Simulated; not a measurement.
Basis-set extrapolation for C$_{3}$H$_{6}$OS$_{2}$ (`C[C@H]1O[C@H](S)S1`) (PBE0-D4/def2-TZVP geometry, frozen core). Multiplicity 1, RHF reference.

|  | def2-TZVPP | def2-QZVPP |
| --- | --- | --- |
| HF | -987.077358 | -987.108610 |
| MP2 correlation | -1.090277 | -1.172668 |
| CCSD(T) correlation | -1.194862 | not run |

Energies in hartree. Use E(X) = E(∞) + A·exp(−7.88·√X) for Hartree–Fock and E(X) = E(∞) + B·X^(−2.97) for correlation, with X = 3 and 4, and add CCSD(T) minus MP2 of the smaller set to the MP2 limit.

What is the CCSD(T) energy at the basis-set limit?

HF limit: -987.108610 + (-0.031252) × 0.13774 = -987.11291. MP2 limit: -1.172668 + (-0.082391) × 0.74074 = -1.23370. Higher-order term: -1.194862 − (-1.090277) = -0.10459. Total: -988.45120 hartree, 112.3 kcal/mol below CCSD(T)/def2-TZVPP.

Wall times of runs on this molecule (12 atoms): PBE0-D4/def2-TZVPP single point, 1.9 s; PBE0-D4/def2-TZVP relaxation, 12 s. They ran on one NVIDIA H100 GPU, with 2 threads of AMD EPYC 7R13. The hosts and some GPUs were shared, and the program was a development build.
